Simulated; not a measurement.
# CH₃BN radical: two Jahn-Teller modes, part 2 of 2

How does the energy of CH3BN, spin multiplicity 2 change over two coordinates at once? A grid of runs gives the map.

UHF/def2-SVPD. Earlier steps stand in the parts before.

## Step 7: The run at (0.299 amu½·Å, 0.498 amu½·Å)

Contents of input.yaml:

```yaml
crystal:
  periodic: [false, false, false]
  atoms:
    - { symbol: B, position_ang: [-0.026892, 0.030419, -0.538919] }
    - { symbol: C, position_ang: [0.010755, 0.010862, 1.088518] }
    - { symbol: "N", position_ang: [0.034404, 0.001881, 2.232019] }
    - { symbol: H, position_ang: [1.112237, -0.352078, -1.037436] }
    - { symbol: H, position_ang: [-0.639919, 1.086804, -0.735631] }
    - { symbol: H, position_ang: [-0.260649, -1.160221, -1.011495] }
magnetization:
  spin_polarized: true
  initial_magnetization: 1
basis:
  gaussian: { orbitals: def2-SVPD }
hamiltonian:
  xc: hf
output:
  forces: true
```

On the command line:

```sh
> dft run input.yaml --threads 1 --pin off --max-ram 2560MiB --backend cpu --events-out ev --progress --plain --runs-dir out
```

Standard output, cut to the lines that bear on the results:

```text
Warning: RAYON_NUM_THREADS=1 ignored (pool sized by the plan → 1); use --threads N
[...]
Functional definition: HF
[...]
836 factors; integrals over basis functions are off by at most 8.9e-4 eV
[...]
mean field -3225.54579942 eV, -118.5366217754 hartree, gradient 2.5e-5 eV, S^2 0.810891; 1 other end points of the search recorded, 0 dependent functions left out
[...]
reference -3225.54579942 eV, -118.5366217754 hartree; 11, 10 occupied and 73, 74 virtual orbitals, 836 factors
Total energy: -3225.54579942 eV, -118.5366217754 hartree
Atom 0 at    -0.026892     0.030419    -0.538919 Å, force    -0.820124     1.508601     3.021356 eV/Å
Atom 1 at     0.010755     0.010862     1.088518 Å, force     0.396661    -0.718681    -1.040370 eV/Å
Atom 2 at     0.034404     0.001881     2.232019 Å, force    -0.062162     0.100084    -0.232573 eV/Å
Atom 3 at     1.112237    -0.352078    -1.037436 Å, force    -0.647558    -0.273829    -0.275784 eV/Å
Atom 4 at    -0.639919     1.086804    -0.735631 Å, force     0.590185    -1.074340    -1.177910 eV/Å
Atom 5 at    -0.260649    -1.160221    -1.011495 Å, force     0.542999     0.458164    -0.294718 eV/Å
Dipole moment:     0.098853    -0.195315    -0.908584 e Å
```

Run time: 1.8 s. Hardware: 1 thread of Arm Neoverse V2, shared host; peak memory 0.14 GiB.

Energy on the map's scale: −0.722 eV.

## Step 8: Point (−0.598 amu½·Å, 0.000 amu½·Å)

Contents of input.yaml:

```yaml
crystal:
  periodic: [false, false, false]
  atoms:
    - { symbol: B, position_ang: [0.029452, -0.000807, -0.539741] }
    - { symbol: C, position_ang: [0.027199, 0.001755, 1.088285] }
    - { symbol: "N", position_ang: [0.031427, 0.003529, 2.232062] }
    - { symbol: H, position_ang: [1.248039, 0.006433, -0.756464] }
    - { symbol: H, position_ang: [-0.900596, 0.784611, -1.010382] }
    - { symbol: H, position_ang: [-0.894602, -0.79605, -1.006722] }
magnetization:
  spin_polarized: true
  initial_magnetization: 1
basis:
  gaussian: { orbitals: def2-SVPD }
hamiltonian:
  xc: hf
output:
  forces: true
```

On the command line:

```sh
> dft run input.yaml --threads 1 --pin off --max-ram 2560MiB --backend cpu --events-out ev --progress --plain --runs-dir out
```

Standard output, cut to the lines that bear on the results:

```text
Warning: RAYON_NUM_THREADS=1 ignored (pool sized by the plan → 1); use --threads N
[...]
[... 1 set-up line as earlier in the session ...]
[...]
836 factors; integrals over basis functions are off by at most 1.2e-3 eV
[...]
mean field -3225.54524523 eV, -118.5366014093 hartree, gradient 2.2e-5 eV, S^2 0.809905; 1 other end points of the search recorded, 0 dependent functions left out
[...]
reference -3225.54524523 eV, -118.5366014093 hartree; 11, 10 occupied and 73, 74 virtual orbitals, 836 factors
Total energy: -3225.54524523 eV, -118.5366014093 hartree
Atom 0 at     0.029452    -0.000807    -0.539741 Å, force     1.666578     0.016119     2.953142 eV/Å
Atom 1 at     0.027199     0.001755     1.088285 Å, force    -0.863021    -0.007378    -0.995832 eV/Å
Atom 2 at     0.031427     0.003529     2.232062 Å, force     0.116458     0.000233    -0.253214 eV/Å
Atom 3 at     1.248039     0.006433    -0.756464 Å, force    -1.264771    -0.012579    -1.189044 eV/Å
Atom 4 at    -0.900596     0.784611    -1.010382 Å, force     0.171196    -0.703446    -0.256274 eV/Å
Atom 5 at    -0.894602    -0.796050    -1.006722 Å, force     0.173561     0.707051    -0.258778 eV/Å
Dipole moment:    -0.238104    -0.002720    -0.905972 e Å
```

Wall time 1.8 s (1 thread of Arm Neoverse V2, shared host); peak memory 0.14 GiB.

That is −0.722 eV from the zero.

## Step 9: Energy over the grid

225 points were computed. Energies in eV, from the ion of charge +0 at the geometry of the relaxed parent of charge -1:

```csv
"normal mode 8 (1247 cm⁻¹, of the parent) (amu½·Å) ↓, normal mode 7 (1247 cm⁻¹, of the parent) (amu½·Å) →",−0.698,−0.598,−0.498,−0.399,−0.299,−0.199,−0.100,0.000,0.100,0.199,0.299,0.399,0.498,0.598,0.698
0.698,0.167,0.061,−0.028,−0.117,−0.217,−0.327,−0.434,−0.527,−0.594,−0.629,−0.627,−0.584,−0.500,−0.372,−0.202
0.598,−0.063,−0.151,−0.212,−0.265,−0.327,−0.406,−0.496,−0.583,−0.652,−0.694,−0.702,−0.670,−0.597,−0.480,−0.319
0.498,−0.256,−0.329,−0.366,−0.383,−0.402,−0.444,−0.510,−0.586,−0.656,−0.704,−0.722,−0.703,−0.643,−0.538,−0.387
0.399,−0.414,−0.473,−0.489,−0.474,−0.451,−0.447,−0.479,−0.541,−0.609,−0.664,−0.693,−0.687,−0.640,−0.548,−0.409
0.299,−0.535,−0.583,−0.582,−0.542,−0.481,−0.426,−0.413,−0.451,−0.517,−0.581,−0.623,−0.631,−0.598,−0.519,−0.392
0.199,−0.620,−0.661,−0.648,−0.589,−0.496,−0.394,−0.322,−0.324,−0.390,−0.468,−0.527,−0.551,−0.533,−0.467,−0.351
0.100,−0.671,−0.707,−0.686,−0.616,−0.504,−0.364,−0.227,−0.168,−0.244,−0.352,−0.432,−0.473,−0.469,−0.414,−0.307
0.000,−0.687,−0.722,−0.699,−0.624,−0.505,−0.351,−0.169,0.000,−0.165,−0.297,−0.389,−0.438,−0.440,−0.390,−0.287
−0.100,−0.669,−0.705,−0.685,−0.615,−0.503,−0.363,−0.227,−0.168,−0.244,−0.351,−0.431,−0.471,−0.466,−0.412,−0.304
−0.199,−0.618,−0.658,−0.645,−0.587,−0.495,−0.393,−0.323,−0.325,−0.390,−0.467,−0.525,−0.548,−0.530,−0.463,−0.347
−0.299,−0.531,−0.580,−0.579,−0.539,−0.479,−0.426,−0.414,−0.452,−0.518,−0.581,−0.622,−0.629,−0.595,−0.515,−0.387
−0.399,−0.409,−0.468,−0.484,−0.471,−0.450,−0.448,−0.481,−0.543,−0.610,−0.664,−0.692,−0.685,−0.637,−0.544,−0.404
−0.498,−0.251,−0.323,−0.361,−0.380,−0.402,−0.445,−0.513,−0.589,−0.658,−0.705,−0.722,−0.702,−0.640,−0.534,−0.383
−0.598,−0.056,−0.145,−0.208,−0.263,−0.328,−0.409,−0.500,−0.586,−0.654,−0.695,−0.702,−0.670,−0.596,−0.478,−0.315
−0.698,0.174,0.066,−0.025,−0.117,−0.220,−0.331,−0.439,−0.530,−0.597,−0.631,−0.628,−0.584,−0.499,−0.370,−0.199
```

On the same grid, ⟨S²⟩ (ħ²):

```
normal mode 8 (1247 cm⁻¹, of the parent) (amu½·Å) ↓, normal mode 7 (1247 cm⁻¹, of the parent) (amu½·Å) →  −0.698  −0.598  −0.498  −0.399  −0.299  −0.199  −0.100  0.000  0.100  0.199  0.299  0.399  0.498  0.598  0.698
                                                                                                   0.698   0.791   0.791   0.791   0.793   0.797   0.800   0.803  0.804  0.804  0.803  0.802  0.801  0.800  0.798  0.797
                                                                                                   0.598   0.794   0.795   0.797   0.799   0.802   0.806   0.809  0.810  0.809  0.808  0.806  0.804  0.802  0.799  0.797
                                                                                                   0.498   0.797   0.799   0.802   0.805   0.809   0.813   0.816  0.817  0.816  0.814  0.811  0.808  0.804  0.801  0.798
                                                                                                   0.399   0.799   0.803   0.807   0.811   0.816   0.820   0.824  0.825  0.824  0.820  0.816  0.812  0.807  0.803  0.799
                                                                                                   0.299   0.802   0.806   0.811   0.817   0.823   0.828   0.832  0.835  0.833  0.828  0.823  0.817  0.811  0.805  0.800
                                                                                                   0.199   0.803   0.808   0.814   0.821   0.829   0.836   0.841  0.845  0.843  0.836  0.829  0.821  0.814  0.807  0.801
                                                                                                   0.100   0.804   0.809   0.816   0.824   0.833   0.842   0.849  0.854  0.852  0.842  0.833  0.824  0.815  0.807  0.800
                                                                                                   0.000   0.805   0.810   0.816   0.825   0.834   0.846   0.858  0.860  0.851  0.843  0.834  0.824  0.816  0.807  0.800
                                                                                                  −0.100   0.804   0.809   0.816   0.824   0.833   0.842   0.849  0.854  0.852  0.842  0.833  0.824  0.815  0.807  0.800
                                                                                                  −0.199   0.803   0.808   0.814   0.821   0.829   0.836   0.841  0.845  0.843  0.836  0.829  0.821  0.814  0.807  0.801
                                                                                                  −0.299   0.802   0.806   0.811   0.817   0.823   0.828   0.832  0.835  0.833  0.828  0.823  0.817  0.811  0.805  0.800
                                                                                                  −0.399   0.799   0.803   0.807   0.811   0.816   0.820   0.824  0.825  0.824  0.820  0.816  0.812  0.807  0.803  0.799
                                                                                                  −0.498   0.797   0.799   0.802   0.805   0.809   0.813   0.816  0.817  0.816  0.814  0.811  0.808  0.804  0.801  0.798
                                                                                                  −0.598   0.794   0.795   0.796   0.799   0.802   0.806   0.809  0.810  0.809  0.808  0.806  0.804  0.802  0.799  0.797
                                                                                                  −0.698   0.791   0.791   0.791   0.793   0.797   0.800   0.803  0.804  0.804  0.803  0.802  0.801  0.800  0.798  0.797
```

Energy (eV) at eleven even steps along the easiest path on the interpolated surface, from (0.299 amu½·Å, 0.498 amu½·Å): −0.722, −0.713, −0.668, −0.618, −0.539, −0.471, −0.445, −0.501, −0.589, −0.685, −0.721.

## Step 10: What came out

This closing draws on all 2 parts.

| quantity | value |
| --- | --- |
| lowest point | (0.299 amu½·Å, 0.498 amu½·Å), −0.722 eV |
| highest computed point | (−0.698 amu½·Å, −0.698 amu½·Å), 0.896 eV above the lowest |
| ⟨S²⟩ (ħ²) | 0.791 at (−0.598 amu½·Å, −0.698 amu½·Å) to 0.860 at (0.000 amu½·Å, 0.000 amu½·Å); 0.811 at the lowest point |
| time for the whole task | 8 min on 1 thread, shared host |

**Reading.** The lowest computed point is at (0.299 amu½·Å, 0.498 amu½·Å), −0.722 eV from the ion of charge +0 at the geometry of the relaxed parent of charge -1; the map holds 3 wells of about this depth. The grid shows no other well, apart from its symmetry copies. The highest computed point, (−0.698 amu½·Å, −0.698 amu½·Å), lies 0.896 eV above the lowest. On the interpolated surface the easiest way out of the lowest well to the well at (−0.598 amu½·Å, 0.000 amu½·Å) passes a barrier of about 0.28 eV. Round the minimum the valley is somewhat tilted: raising the first coordinate shifts the best value of the second coordinate downwards (coupling k₁₂/√(k₁₁k₂₂) about 0.3). Near the degeneracy a single determinant is a rough description.
